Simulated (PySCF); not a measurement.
**C3H5NO: core ionisation energies**

Species: lactonitrile, C₃H₅NO.
Numbering: `[CH3:1][C@H:2]([OH:3])[C:4]#[N:5]`

Computed with delta-SCF UKS SCAN, pcX-2 on the ionised atom, pcseg-1 elsewhere, spin-free X2C in PySCF 2.14.0. Binding energies are ΔSCF values: E(core-ionised, relaxed orbitals) − E(ground state) at a fixed geometry, referred to the vacuum level.

Q: What binding energy does each computed site have?

A: 
```tsv
atom(s)	environment	level	binding energy (eV)	above the level's lowest (eV)	count
O3	alcohol oxygen	O 1s	539.64	0.00	1
N5	nitrile nitrogen	N 1s	405.41	0.00	1
C2	carbinol carbon (C–OH)	C 1s	294.03	+2.41	1
C4	nitrile carbon	C 1s	292.44	+0.82	1
C1	methyl carbon	C 1s	291.62	0.00	1
```

The listed C 1s values span 2.41 eV, from C1 (bonded to C and 3 H) to C2 (bonded to O, 2 C and H). The widest gap between neighbouring values is 1.59 eV, between 292.44 and 294.03 eV. Summing the Pauling electronegativity differences to the bonded atoms, each weighted by its formal bond order, gives -1.05 for the lowest site and +0.54 for the highest; the largest sum, +1.47, belongs to C4, 1.59 eV below the top.

Q: Which photon energy gives electrons from C 1s of C4 a kinetic energy of 100 eV, and what is their de Broglie wavelength?

A: hν = 292.44 + 100 = 392.44 eV, recoil neglected; λ = 12.264 Å/√(E/eV) = 1.23 Å.

Isolated species at its PBE0-D3(BJ)/def2-SVP geometry (one conformer only).

Shape of the structure used: `[CH3:1][C@H:2]([OH:3])[C:4]#[N:5]`: H–O3–C2–C1 -61°.

Cost: the PySCF run behind this (10 atoms in its input) took 27 s of wall time on one thread of Arm Neoverse V1, with a peak memory of 0.42 GiB. The host was shared, so the time is rough.
